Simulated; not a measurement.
1T (CdI2-type) TaS₂ (undistorted form, which takes a superstructure on cooling) was calculated with r²SCAN+rVV10 (PAW).

Settings: plane-wave cutoff 500 eV, 12×12×6 k mesh (along the axes of the cell as run), Fermi–Dirac smearing 0.05 eV, scalar-relativistic PAW data made under PBE.

Computed at the level's own relaxed cell.

Task: Predict the volume per atom, equilibrium lattice constant a and lattice parameter c.

Result: 
- volume per atom = 19.47 Å³/atom
- equilibrium lattice constant a = 3.366 Å
- lattice parameter c = 5.950 Å

Spin–orbit coupling is not included.

The computed numbers hold no vibrational or temperature effects.

It cost very roughly 80 core-seconds of CPU time.
